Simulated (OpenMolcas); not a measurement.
**One shape, several levels: C2F2N (SMILES N#C[C](F)F)**

Wanted: a comparison of 3 runs (UHF/3-21G, UB3LYP/6-31G*, ROMP2/Ahlrichs_VDZ) of C2F2N. 

The results are computed with OpenMolcas 26.06.

2 further runs of the same task are left out: 1 that didn't finish, 1 set aside as unsound or not needed.

### Step 1. Starting point

The species is C2F2N (5 atoms), meant as a doublet with charge 0. As SMILES, `N#C[C](F)F`. Geometry: relaxed at GFN2-xTB.

Bond lengths: N1–C2 1.159 Å, C2–C3 1.366 Å, C3–F4 1.319 Å, C3–F5 1.319 Å. Angles: N1–C2–C3 179.8°, C2–C3–F4 123.9°, C2–C3–F5 123.8°, F4–C3–F5 112.4°.

### Step 2. Energy and forces at UHF/3-21G (run 1)

Contents of mol.inp:

```
&GATEWAY
 BasLib
 $CurrDir
 Coord
 5
 angstrom
 N        0.896410      -0.882410       1.606550
 C        0.387400      -0.383440       0.692790
 C       -0.211830       0.208470      -0.382750
 F       -1.108750      -0.386750      -1.144440
 F        0.036780       1.444120      -0.772140
 Basis
 3-21G
 Group
 NoSym

&SEWARD

&SCF
 UHF
 Spin
 2
 Thresholds
 1e-10 1e-07 1e-07 1e-05
 PrOrbitals
 1 2

&ALASKA
```

The basis set 3-21G is read from a file made from the Basis Set Exchange's data (not shown).

Command:

```
export MOLCAS_MEM=1860
pymolcas mol.inp > mol.log
```

The log of the run:

```text
--- Start Module: gateway ---
[...]
--- Stop Module: gateway /rc=_RC_ALL_IS_WELL_ ---
[...]
      Basis functions           45
[...]
--- Start Module: scf ---
[...]
       Convergence after  22 Iterations
[...]
::    Total SCF energy                               -327.1906214599
[...]
      Total spin, S                                     0.6103336616
[...]
      Total electronic charge=   37.000000
      Total            charge=   -0.000000
[...]
      Dipole Moment (debye):
      Origin of the operator (angstrom)=   -0.0751    0.0741   -0.1341
                   X= -3.6763E-01               Y=  3.5593E-01               Z= -6.6506E-01           Total=  8.3914E-01
      Quadrupole Moment (debye*angstrom):
[...]
--- Stop Module: scf /rc=_RC_ALL_IS_WELL_ ---
[...]
--- Start Module: alaska ---
[...]
 *              Molecular gradients               *
 **************************************************
  Irreducible representation: a
 ------------------------------------------------------------------------------------------
                              X                       Y                       Z
 ------------------------------------------------------------------------------------------
  N1               -9.97380891897137E-03    9.85839001421240E-03   -1.77106609778157E-02
  C2                1.35769747087160E-02   -1.33468537099821E-02    2.39432602823433E-02
  C3               -9.48733122237799E-03    8.81606963388970E-03   -1.64248824504138E-02
  F4                1.00466020065717E-02    8.62701326534498E-03    7.44080429019967E-03
  F5               -4.16243657393078E-03   -1.39546192034281E-02    2.75147885571059E-03
 ------------------------------------------------------------------------------------------
--- Stop Module: alaska /rc=_RC_ALL_IS_WELL_ ---
[...]
```

It took 6.6 s on 1 thread of Intel Xeon Platinum 8259CL at 2.50GHz (Skylake/Cascade Lake), shared host; peak memory 0.38 GiB.

### Step 3. Energy and gradient at UB3LYP/6-31G(d) (Cartesian functions) (run 2)

Contents of mol.xyz:

```xyz
5

N      0.896410    -0.882410     1.606550
C      0.387400    -0.383440     0.692790
C     -0.211830     0.208470    -0.382750
F     -1.108750    -0.386750    -1.144440
F      0.036780     1.444120    -0.772140
```

Contents of job.inp:

```
&GATEWAY
BasLib=$CurrDir
Coord=mol.xyz
Basis=6-31Gs
Group=NoSym
&SEWARD
GridInput
Grid=UltraFine
End of Grid
&SCF
UHF
Spin=2
KSDFT=B3LYP
Thresholds=1e-10 1e-07 1e-07 1e-05
PrOrbitals=0
&ALASKA
```

The basis set 6-31G* is read from a file made from the Basis Set Exchange's data (not shown).

Command:

```
export MOLCAS_MEM=1860
pymolcas job.inp > job.log
```

The log of the run:

```text
--- Start Module: gateway ---
[...]
--- Stop Module: gateway /rc=_RC_ALL_IS_WELL_ ---
[...]
      Basis functions           75
[...]
--- Start Module: scf ---
[...]
       Convergence after  19 Iterations
[...]
::    Total KS-DFT energy                            -330.5435343674
[...]
      Total spin, S                                     0.5068722021
[...]
      Total electronic charge=   37.000000
      Total            charge=   -0.000000
[...]
      Dipole Moment (debye):
      Origin of the operator (angstrom)=   -0.0751    0.0741   -0.1341
                   X= -8.5563E-01               Y=  8.3621E-01               Z= -1.5353E+00           Total=  1.9464E+00
      Quadrupole Moment (debye*angstrom):
[...]
--- Stop Module: scf /rc=_RC_ALL_IS_WELL_ ---
[...]
--- Start Module: alaska ---
[...]
 *              Molecular gradients               *
 **************************************************
  Irreducible representation: a
 ------------------------------------------------------------------------------------------
                              X                       Y                       Z
 ------------------------------------------------------------------------------------------
  N1               -1.82066754366410E-02    1.79115627257556E-02   -3.25305401984011E-02
  C2                1.46554779280792E-02   -1.43280294392611E-02    2.59718794164723E-02
  C3                6.51980330895663E-03   -6.91106627620575E-03    1.20153604108264E-02
  F4               -3.48044467253672E-04    3.43609182410454E-03   -2.33485324597460E-03
  F5               -2.62056133316735E-03   -1.08558834408967E-04   -3.12184638279600E-03
 ------------------------------------------------------------------------------------------
--- Stop Module: alaska /rc=_RC_ALL_IS_WELL_ ---
[...]
```

It took 65 s on 1 thread of Intel Xeon Platinum 8259CL at 2.50GHz (Skylake/Cascade Lake), shared host; peak memory 0.43 GiB.

### Step 4. The energy at ROMP2/Ahlrichs_VDZ (RICD fitting) (run 3)

mol.xyz is that of step 3.

Contents of test.input:

```
&gateway
coord
mol.xyz
basis
Ahlrichs_VDZ
group
NoSym
ricd
&seward
&scf
uhf
spin
2
prorbitals
1 1
&rasscf
fileorb
$Project.UnaOrb
spin
2
nactel
1 0 0
inactive
18
ras2
1
outorbitals
Canonical
orblisting
Nothing
&caspt2
ipea
0.0
frozen
5
```

Command:

```
export MOLCAS_MEM=1860
pymolcas test.input > test.log
```

The log of the run:

```text
--- Start Module: gateway ---
[...]
--- Stop Module: gateway /rc=_RC_ALL_IS_WELL_ ---
[...]
      Basis functions           45
[...]
       Convergence after  19 Iterations
[...]
::    Total SCF energy                               -328.5935626903
[...]
      Total spin, S                                     0.6267107319
[...]
--- Start Module: rasscf ---
[...]
      Number of active orbitals                  1
[...]
      Spin quantum number                      0.5
[...]
      Active orbitals                            1
[...]
      Number of CSFs                             1
[...]
      Number of root(s) required                 1
[...]
      Convergence after 15 iterations
[...]
      printout of CI-coefficients larger than  0.05 for root  1
      energy=    -328.575068
      conf/sym  1     Coeff  Weight
             1  u   1.00000 1.00000
      Natural orbitals and occupation numbers for root  1
      sym 1:   1.000000
      ************************************************************************************************************************
      *                                                    Final results                                                     *
[...]
::    RASSCF root number  1 Total energy:   -328.57506811
[...]
      Total electronic charge=   37.000000
      Total            charge=   -0.000000
[...]
      Dipole Moment (debye):
      Origin of the operator (angstrom)=   -0.0751    0.0741   -0.1341
                   X= -4.2332E-01               Y=  4.0914E-01               Z= -7.6256E-01           Total=  9.6337E-01
      Quadrupole Moment (debye*angstrom):
[...]
--- Stop Module: rasscf /rc=_RC_ALL_IS_WELL_ ---
[...]
--- Start Module: caspt2 ---
[...]
      E2 (Variational):          -0.5290453736
      Total energy:            -329.1041134838
[...]
      Reference weight:           0.83672
[...]
::    CASPT2 Root  1     Total energy:   -329.10411348
[...]
```

Wall time 6.9 s (1 thread of Intel Xeon Platinum 8259CL at 2.50GHz (Skylake/Cascade Lake), shared host); peak memory 0.25 GiB.

### Step 5. The series

| run | level | Cartesian functions | integration grid | energy (Eh) | dipole moment (D) | HOMO energy (eV) | LUMO energy (eV) | wall time |
| --- | --- | --- | --- | --- | --- | --- | --- | --- |
| 1 | UHF/3-21G | no | – | -327.190621 | 0.84 | -11.18 | 1.99 | 6.6 s |
| 2 | UB3LYP/6-31G* (Cartesian functions) | yes | UltraFine | -330.543534 | 1.95 | -6.57 | -3.19 | 65 s |
| 3 | ROMP2/Ahlrichs_VDZ (RICD fitting) | no | – | -329.104113 | – | – | – | 6.9 s |

### Step 6. What came out

| quantity | value |
| --- | --- |
| run 3: total energy | -329.10411 Eh |

**Reading.** Spin contamination of the reference: run 1 ⟨S²⟩ = 0.98. All runs together took 79 s, the longest 65 s.
